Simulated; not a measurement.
**C6H12 (SMILES C=CCC(C)C) at 6 levels**

We compute a comparison of 6 runs (HF/3-21G, CAM-B3LYP/6-31G*, SVWN5/6-31G*, wB97M-V/6-31G*, wB97X/6-31G*, CCSD/6-31G*) of C6H12. 

The calculation is run with an electronic-structure code.

23 further runs of the same task are left out: 23 set aside as unsound or not needed. Runs told in other sessions of the task aren't counted.

## 1. The structure to begin with

C6H12: 18 atoms, total charge 0, spin state singlet. SMILES: `C=CCC(C)C`. One bond was lengthened or shortened from a relaxed shape.

Some bond lengths: C1–C2 1.326 Å, C2–C3 1.492 Å, C3–C4 1.768 Å, C4–C5 1.522 Å, C4–C6 1.521 Å, C1–H7 1.086 Å, C1–H8 1.084 Å, C2–H9 1.088 Å, C3–H10 1.097 Å, C3–H11 1.095 Å, C4–H12 1.097 Å, C5–H13 1.093 Å, C5–H14 1.094 Å, C5–H15 1.093 Å, C6–H16 1.093 Å, C6–H17 1.093 Å. Some angles: C1–C2–C3 124.9°, C2–C3–C4 114.6°, C3–C4–C5 112.2°, C3–C4–C6 111.5°, C5–C4–C6 111.1°, C1–C2–H9 118.5°, C3–C2–H9 116.6°, C2–C1–H7 121.3°, C2–C1–H8 121.7°, C2–C3–H10 108.9°.

## 2. A single-point energy at HF/3-21G (run 1)

The input, in.yaml:

```yaml
crystal:
  periodic: [false, false, false]
  atoms:
    - {symbol: C, position_ang: [-0.574704, -0.009641, 2.715025]}
    - {symbol: C, position_ang: [0.328156, -0.100451, 1.748345]}
    - {symbol: C, position_ang: [0.285736, -1.087171, 0.629355]}
    - {symbol: C, position_ang: [0.104050, -0.372110, -0.976910]}
    - {symbol: C, position_ang: [1.264560, 0.546320, -1.333350]}
    - {symbol: C, position_ang: [-1.228550, 0.346760, -1.120500]}
    - {symbol: H, position_ang: [-1.431584, -0.675921, 2.752145]}
    - {symbol: H, position_ang: [-0.490534, 0.727059, 3.505755]}
    - {symbol: H, position_ang: [1.170816, 0.588109, 1.758315]}
    - {symbol: H, position_ang: [1.212716, -1.674261, 0.638575]}
    - {symbol: H, position_ang: [-0.536254, -1.789671, 0.801595]}
    - {symbol: H, position_ang: [0.114000, -1.209600, -1.685410]}
    - {symbol: H, position_ang: [1.275490, 1.437960, -0.700570]}
    - {symbol: H, position_ang: [2.226990, 0.040120, -1.217930]}
    - {symbol: H, position_ang: [1.186800, 0.884930, -2.369440]}
    - {symbol: H, position_ang: [-1.295770, 1.188000, -0.425420]}
    - {symbol: H, position_ang: [-2.066780, -0.322850, -0.909900]}
    - {symbol: H, position_ang: [-1.355550, 0.736340, -2.133740]}
basis:
  gaussian: {orbitals: 3-21G.json}
accuracy: high
hamiltonian: {xc: hf}
output: {orbitals: {seedname: orbitals}}
```

The basis set 3-21G is read from a file made from the Basis Set Exchange's data (not shown).

On the command line:

```console
$ dft run in.yaml --threads 1 --pin off --max-ram 3480MiB --events-out events.jsonl --progress --plain --runs-dir runs
```

Output:

```text
Warning: RAYON_NUM_THREADS=1 ignored (pool sized by the plan → 1); use --threads N
Functional definition: HF
  name "HF"
  exchange = exact_x
  correlation = 0
2002 factors; integrals over basis functions are off by at most 7.6e-9 eV
mean field evaluation 1: about -6333.6663 eV, gradient 2.9e1 eV
mean field evaluation 2: about -6334.2457 eV, gradient 2.8e1 eV
mean field evaluation 4: about -6336.5232 eV, gradient 2.5e0 eV
mean field evaluation 8: about -6336.5390 eV, gradient 2.7e-4 eV
mean field -6336.53900810 eV, -232.8635134874 hartree, gradient 1.9e-8 eV, S^2 0.000000; 0 other end points of the search recorded, 0 dependent functions left out
reference -6336.53900810 eV, -232.8635134874 hartree; 24, 24 occupied and 54, 54 virtual orbitals, 2002 factors
Total energy: -6336.53900810 eV, -232.8635134874 hartree
```

Run time: 1.8 s. Hardware: 1 thread of Arm Neoverse V2, shared host; peak memory 0.22 GiB.

## 3. The energy at CAM-B3LYP/6-31G(d) (spherical functions) (run 2)

The input, input.yaml:

```yaml
basis:
  gaussian: {orbitals: 6-31G_st_-spherical.json}
crystal:
  periodic: [false, false, false]
  atoms:
    - symbol: C
      position_ang: [-0.574704, -0.009641, 2.715025]
    - symbol: C
      position_ang: [0.328156, -0.100451, 1.748345]
    - symbol: C
      position_ang: [0.285736, -1.087171, 0.629355]
    - symbol: C
      position_ang: [0.104050, -0.372110, -0.976910]
    - symbol: C
      position_ang: [1.264560, 0.546320, -1.333350]
    - symbol: C
      position_ang: [-1.228550, 0.346760, -1.120500]
    - symbol: H
      position_ang: [-1.431584, -0.675921, 2.752145]
    - symbol: H
      position_ang: [-0.490534, 0.727059, 3.505755]
    - symbol: H
      position_ang: [1.170816, 0.588109, 1.758315]
    - symbol: H
      position_ang: [1.212716, -1.674261, 0.638575]
    - symbol: H
      position_ang: [-0.536254, -1.789671, 0.801595]
    - symbol: H
      position_ang: [0.114000, -1.209600, -1.685410]
    - symbol: H
      position_ang: [1.275490, 1.437960, -0.700570]
    - symbol: H
      position_ang: [2.226990, 0.040120, -1.217930]
    - symbol: H
      position_ang: [1.186800, 0.884930, -2.369440]
    - symbol: H
      position_ang: [-1.295770, 1.188000, -0.425420]
    - symbol: H
      position_ang: [-2.066780, -0.322850, -0.909900]
    - symbol: H
      position_ang: [-1.355550, 0.736340, -2.133740]
magnetization: {spin_polarized: false, initial_magnetization: 0}
hamiltonian: {xc: {name: CAM-B3LYP}}
accuracy: high
output: {orbitals: {seedname: orbitals}}
```

The basis set 6-31G* is read from a file made from the Basis Set Exchange's data (not shown).

On the command line:

```console
$ dft run input.yaml --threads 1 --pin off --max-ram 3480MiB --events-out events.jsonl --progress --plain --runs-dir runs
```

Output:

```text
Warning: RAYON_NUM_THREADS=1 ignored (pool sized by the plan → 1); use --threads N
Functional definition: CAM-B3LYP
  name "CAM-B3LYP"
  parameter alpha = 0.19
  parameter beta = 0.46
  parameter omega = 0.33/bohr
  parameter ac = 0.81
  exchange = (1 - alpha - beta)*b88_x + beta*b88_x_sr(omega) + alpha*exact_x + beta*exact_x_lr(omega)
  correlation = (1 - ac)*vwn5_c + ac*lyp_c
2825 factors; integrals over basis functions are off by at most 3.2e-9 eV
542 factors; integrals over basis functions are off by at most 2.1e-9 eV
mean field evaluation 1: about -6406.8550 eV, gradient 4.8e1 eV
mean field evaluation 2: about -6408.8802 eV, gradient 3.9e1 eV
mean field evaluation 4: about -6412.5701 eV, gradient 1.6e0 eV
mean field evaluation 8: about -6412.9078 eV, gradient 1.3e-1 eV
mean field evaluation 16: about -6412.9079 eV, gradient 2.8e-5 eV
mean field -6412.90790233 eV, -235.6700185857 hartree, gradient 8.4e-8 eV, S^2 0.000000; 0 other end points of the search recorded, 0 dependent functions left out
reference -6412.90792299 eV, -235.6700193447 hartree; 24, 24 occupied and 84, 84 virtual orbitals, 2825 factors
Total energy: -6412.90792299 eV, -235.6700193447 hartree
```

It took 15 s on 1 thread of Arm Neoverse V2, shared host; peak memory 0.53 GiB.

## 4. The energy at SVWN5/6-31G(d) (spherical functions) (run 3)

The input, molecule.yaml:

```yaml
crystal:
  periodic: [false, false, false]
  atoms:
    - {symbol: C, position_ang: [-0.574704, -0.009641, 2.715025]}
    - {symbol: C, position_ang: [0.328156, -0.100451, 1.748345]}
    - {symbol: C, position_ang: [0.285736, -1.087171, 0.629355]}
    - {symbol: C, position_ang: [0.104050, -0.372110, -0.976910]}
    - {symbol: C, position_ang: [1.264560, 0.546320, -1.333350]}
    - {symbol: C, position_ang: [-1.228550, 0.346760, -1.120500]}
    - {symbol: H, position_ang: [-1.431584, -0.675921, 2.752145]}
    - {symbol: H, position_ang: [-0.490534, 0.727059, 3.505755]}
    - {symbol: H, position_ang: [1.170816, 0.588109, 1.758315]}
    - {symbol: H, position_ang: [1.212716, -1.674261, 0.638575]}
    - {symbol: H, position_ang: [-0.536254, -1.789671, 0.801595]}
    - {symbol: H, position_ang: [0.114000, -1.209600, -1.685410]}
    - {symbol: H, position_ang: [1.275490, 1.437960, -0.700570]}
    - {symbol: H, position_ang: [2.226990, 0.040120, -1.217930]}
    - {symbol: H, position_ang: [1.186800, 0.884930, -2.369440]}
    - {symbol: H, position_ang: [-1.295770, 1.188000, -0.425420]}
    - {symbol: H, position_ang: [-2.066780, -0.322850, -0.909900]}
    - {symbol: H, position_ang: [-1.355550, 0.736340, -2.133740]}
basis:
  gaussian: {orbitals: 6-31G_st_-spherical.json}
hamiltonian: {xc: {name: SVWN5}}
accuracy: high
output: {orbitals: {seedname: orbitals}}
```

The basis set 6-31G* is read from a file made from the Basis Set Exchange's data (not shown).

On the command line:

```console
$ dft run molecule.yaml --threads 1 --pin off --max-ram 3480MiB --events-out events.jsonl --progress --plain --runs-dir runs
```

Output:

```text
Warning: RAYON_NUM_THREADS=1 ignored (pool sized by the plan → 1); use --threads N
Functional definition: SVWN5
  name "SVWN5"
  exchange = slater_x
  correlation = vwn5_c
2825 factors; integrals over basis functions are off by at most 3.2e-9 eV
mean field evaluation 1: about -6339.7483 eV, gradient 7.8e1 eV
mean field evaluation 2: about -6323.6448 eV, gradient 1.1e2 eV
mean field evaluation 4: about -6355.1241 eV, gradient 1.0e1 eV
mean field evaluation 8: about -6355.3815 eV, gradient 1.9e-1 eV
mean field evaluation 16: about -6355.3816 eV, gradient 2.1e-5 eV
mean field -6355.38164488 eV, -233.5559676169 hartree, gradient 4.3e-8 eV, S^2 0.000000; 0 other end points of the search recorded, 0 dependent functions left out
reference -6355.38164774 eV, -233.5559677222 hartree; 24, 24 occupied and 84, 84 virtual orbitals, 2825 factors
Total energy: -6355.38164774 eV, -233.5559677222 hartree
```

It took 8.1 s on 1 thread of Arm Neoverse V2, shared host; peak memory 0.36 GiB.

Runs 4 to 5 aren't shown in full; the table further down has their settings and results.

## 5. A single-point energy at CCSD/6-31G(d) (spherical functions) (run 6)

The input, input.yaml:

```yaml
crystal:
  periodic: [false, false, false]
  atoms:
    - {symbol: C, position_ang: [-0.574704, -0.009641, 2.715025]}
    - {symbol: C, position_ang: [0.328156, -0.100451, 1.748345]}
    - {symbol: C, position_ang: [0.285736, -1.087171, 0.629355]}
    - {symbol: C, position_ang: [0.104050, -0.372110, -0.976910]}
    - {symbol: C, position_ang: [1.264560, 0.546320, -1.333350]}
    - {symbol: C, position_ang: [-1.228550, 0.346760, -1.120500]}
    - {symbol: H, position_ang: [-1.431584, -0.675921, 2.752145]}
    - {symbol: H, position_ang: [-0.490534, 0.727059, 3.505755]}
    - {symbol: H, position_ang: [1.170816, 0.588109, 1.758315]}
    - {symbol: H, position_ang: [1.212716, -1.674261, 0.638575]}
    - {symbol: H, position_ang: [-0.536254, -1.789671, 0.801595]}
    - {symbol: H, position_ang: [0.114000, -1.209600, -1.685410]}
    - {symbol: H, position_ang: [1.275490, 1.437960, -0.700570]}
    - {symbol: H, position_ang: [2.226990, 0.040120, -1.217930]}
    - {symbol: H, position_ang: [1.186800, 0.884930, -2.369440]}
    - {symbol: H, position_ang: [-1.295770, 1.188000, -0.425420]}
    - {symbol: H, position_ang: [-2.066780, -0.322850, -0.909900]}
    - {symbol: H, position_ang: [-1.355550, 0.736340, -2.133740]}
basis:
  gaussian: {orbitals: 6-31G_st_-spherical.json}
correlation: {method: ccsd, frozen_orbitals: {C: 1, H: 0}}
accuracy: high
scf: {omitted_lower_state_checks: [cluster_reference, increment]}
```

The basis set 6-31G* is read from a file made from the Basis Set Exchange's data (not shown).

On the command line:

```console
$ dft run input.yaml --threads 1 --pin off --max-ram 3480MiB --events-out events.jsonl --progress --plain --runs-dir runs
```

Output:

```text
Warning: RAYON_NUM_THREADS=1 ignored (pool sized by the plan → 1); use --threads N
[... 11 lines left out ...]
6 core orbitals not correlated: weight in the atoms' cores, before any rotation towards them, 1.000 or more for the frozen orbitals, at most 0.000 for the correlated occupied ones
[... 23 lines left out ...]
Total energy: -6394.72866884 eV, -235.0019440772 hartree
Checks for a lower state left out: cluster_reference, increment
```

Wall time 53 s (1 thread of Arm Neoverse V2, shared host); peak memory 1.1 GiB.

## 6. Overview of the runs

```csv
run,level,frozen core orbitals,energy (Eh),HOMO energy (eV),LUMO energy (eV),HOMO–LUMO gap (eV),wall time
1,HF/3-21G,–,-232.863513,-9.43,4.93,14.36,1.8 s
2,CAM-B3LYP/6-31G* (spherical functions),–,-235.670019,-8.18,2.06,10.23,15 s
3,SVWN5/6-31G* (spherical functions),–,-233.555968,-5.86,-0.43,5.43,8.1 s
4,wB97M-V/6-31G* (spherical functions),–,-235.676298,-9.08,3.02,12.10,2.4 min
5,wB97X/6-31G* (spherical functions),–,-235.759749,-9.25,3.05,12.30,44 s
6,CCSD/6-31G* (spherical functions),6,-235.001944,–,–,–,53 s
```

## 7. Outcome

```
                                          quantity          value
                               run 6: total energy  -235.00194 Eh
run 6: correlation energy (6 core orbitals frozen)     -848.3 mEh
                              run 6: T1 diagnostic          0.009
```

**Reading.** Over runs 1, 2, 3, 4, 5 the HOMO–LUMO gap runs from 5.43 eV (SVWN5/6-31G*) to 14.36 eV (HF/3-21G). The two ends differ in method and basis. Totals of different functionals can't be ranked against each other. All runs together took 4.4 min, the longest 2.4 min.
